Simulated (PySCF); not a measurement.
All values below come from PySCF with PBE-D3(BJ)/def2-TZVP // B3LYP-D3(BJ)/def2-TZVP. Gas-phase values, no solvent. 

Reference species (SMILES): `C(F)(F)F` (neutral, multiplicity 1).

The dipole moment is 1.47 D.

Changed species: `F[C](F)([GeH3])F` (whole molecule; the reference has whole molecule).

Q: Give the shifts of the dipole moment.

A: the dipole moment goes up by 0.54 D, to 2.01 D.
